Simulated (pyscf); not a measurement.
**Elimination: F–CH(F)–O–Si(F)(F)–F -> O=CH–F + silicon tetrafluoride (F–Si(F)(F)–F)**

Gas phase, singlet surface, charge 0. Bonds broken: C2–F3, O4–Si5. Bonds formed: F3–Si5. Structures and frequencies: ωB97X-D3(BJ)/def2-SVP in PySCF.

Transition state (Å):

```xyz
9

F      1.1472     0.6993    -1.3739
C      0.2130     0.8110    -0.4913
F      0.7054    -0.3443     0.9148
O     -0.8340     0.1456    -0.6269
Si    -0.9701    -0.9545     0.8742
F     -0.4100    -2.4074     1.2870
F     -2.3836    -1.4564     0.2710
F     -1.4293    -0.0072     2.0885
H      0.3078     1.7130     0.1322
```

One imaginary mode, 304i cm⁻¹; descent along it reached the two sides named.

| bond | change | reactant side (Å) | saddle | product side |
|---|---|---|---|---|
| C2–F3 | breaks | 1.350 | 1.885 | 3.3 |
| O4–Si5 | breaks | 1.645 | 1.866 | 2.8 |
| F3–Si5 | forms | 3.0 | 1.784 | 1.592 |

Electronic energies relative to the reactant's lowest minimum found (eV):

```tsv
level	barrier	reaction energy
ωB97X-D3(BJ)/def2-TZVP	1.26	-0.08
PBE/def2-TZVP	1.04	-0.29
r²SCAN/def2-TZVP	1.10	-0.13
B3LYP-D3(BJ)/def2-TZVP	1.20	-0.24
PBE0-D3(BJ)/def2-TZVP	1.24	-0.05
M06-2X/def2-TZVP	1.35	0.00
ωB97M-D3(BJ)/def2-TZVP	1.20	-0.18
HF/def2-TZVP	1.60	-0.22
```

With ωB97M-D3(BJ)/def2-TZVP energies and thermal terms (ideal gas, 1 atm, RRHO with modes under 100 cm⁻¹ raised to 100, one conformer, R ln 2 for rigid chiral ones), in eV:

| T (K) | ΔH‡ | ΔG‡ | ΔH | ΔG |
|---|---|---|---|---|
| 298 | 1.13 | 1.16 | -0.28 | -0.76 |
| 600 | 1.12 | 1.19 | -0.30 | -1.24 |
| 900 | 1.10 | 1.23 | -0.35 | -1.71 |
| 1200 | 1.08 | 1.27 | -0.39 | -2.15 |

One saddle was located; it need not be the lowest between these sides.
